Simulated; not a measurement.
**AlSiH (singlet): inputs that go wrong at distance Al2–H3 = 2.218 Å**

3 inputs are run for AlSiH (singlet) as typed; the log has to tell whether the result can be used and what must change.

The runs use an electronic-structure code, Gaussian basis; the settings change from run to run.

24 further runs of the same task are left out: 17 that didn't finish, 7 set aside as unsound or not needed.

## Step 1: What is computed

The geometry derives from a PBE0/def2-TZVP stationary point (not a proven minimum). One bond is set to the value named and the two fragments are kept rigid.

3 atoms, charge 0, spin multiplicity 1.

Atoms are counted from 1 here; the program's logs count them from 0.

Bond lengths: Si1–Al2 2.354 Å.

## Step 2: Attempt 1

Input file in.yaml:

```yaml
crystal:
  periodic: [false, false, false]
  atoms:
    - {symbol: Si, position_ang: [0.000000, 0.000000, 2.308536]}
    - {symbol: Al, position_ang: [0.000000, 0.000000, -0.045268]}
    - {symbol: H, position_ang: [0.000000, 0.000000, -2.263268]}
basis:
  gaussian: {orbitals: STO-3G}
magnetization: {spin_polarized: false}
correlation: {method: dmrg, electrons: outside_noble_gas}
```

Started as:

```sh
$ dft run in.yaml --threads 1 --pin off --events-out ev --progress --plain --max-ram 2393MiB
```

The program printed:

```text
Error: YAML parse error: error: line 10 column 23: unknown variant `dmrg`, expected one of mp2, rpa, ccsd, ccsd_t, bccd, bccd_t, ccsdt, ccsdt_q, ccsdt_q_b, ccsdtq, fci, sc_nevpt2, fic_nevpt4_sd, fic_mrcisd_q, fic_mrcisd_q_relaxed
  --> <input>:10:23
   |
 8 |   gaussian: {orbitals: STO-3G}
 9 | magnetization: {spin_polarized: false}
10 | correlation: {method: dmrg, electrons: outside_noble_gas}
   |                       ^ unknown variant `dmrg`, expected one of mp2, rpa, ccsd, ccsd_t, bccd, bccd_t, ccsdt, ccsdt_q, ccsdt_q_b, ccsdtq, fci, sc_nevpt2, fic_nevpt4_sd, fic_mrcisd_q, fic_mrcisd_q_relaxed
```

Wall time 0.03 s (1 thread of Arm Neoverse V2, shared host).

Diagnosis: The run was refused. The method's name isn't one that the program knows. To mend it, name one from the list in the message.

## Step 3: Attempt 2

Input file in.yaml:

```yaml
crystal:
  periodic: [false, false, false]
  atoms:
    - {symbol: Si, position_ang: [0.000000, 0.000000, 2.308536]}
    - {symbol: Al, position_ang: [0.000000, 0.000000, -0.045268]}
    - {symbol: H, position_ang: [0.000000, 0.000000, -2.263268]}
basis:
  gaussian: {orbitals: "6-31G*"}
hamiltonian: {xc: pbe}
correlation: {method: sc_nevpt2, electrons: outside_noble_gas, active_space: {window: {electrons: 2, orbitals: 2}}}
scf: {lower_state_search: off}
```

The command is unchanged.

The program printed:

```text
Error: invalid value for `correlation.active_space`: it starts from restricted Hartree–Fock orbitals; set hamiltonian.xc: hf without magnetization.spin_polarized
```

Run time: 0.03 s. Hardware: 1 thread of Arm Neoverse V2, shared host.

**Diagnosis.** The run was refused. An active space is asked on a functional's orbitals. Cure: start from Hartree-Fock.

## Step 4: Attempt 3

Input file in.yaml:

```yaml
crystal:
  periodic: [false, false, false]
  atoms:
    - {symbol: Si, position_ang: [0.000000, 0.000000, 2.308536]}
    - {symbol: Al, position_ang: [0.000000, 0.000000, -0.045268]}
    - {symbol: H, position_ang: [0.000000, 0.000000, -2.263268]}
basis:
  gaussian: {orbitals: 6-31G}
hamiltonian: {xc: pbe}
correlation: {active_space: {window: {electrons: 2, orbitals: 2}}}
scf: {lower_state_search: light}
```

Launched as before.

The program printed:

```text
Error: invalid value for `correlation.active_space`: it starts from restricted Hartree–Fock orbitals; set hamiltonian.xc: hf without magnetization.spin_polarized
```

It took 0.03 s on 1 thread of Arm Neoverse V2, shared host.

What is wrong: The run was refused. An active space is asked on a functional's orbitals. To mend it, start from Hartree-Fock.

## Step 5: Summary

```tsv
attempt	level	ended	cause	time
1	'dmrg'/STO-3G	refused	the method's name isn't one that the program knows	0.03 s
2	NEVPT2(2,2)/6-31G*	refused	an active space is asked on a functional's orbitals	0.03 s
3	CASSCF(2,2)/6-31G	refused	an active space is asked on a functional's orbitals	0.03 s
```

3 refused.
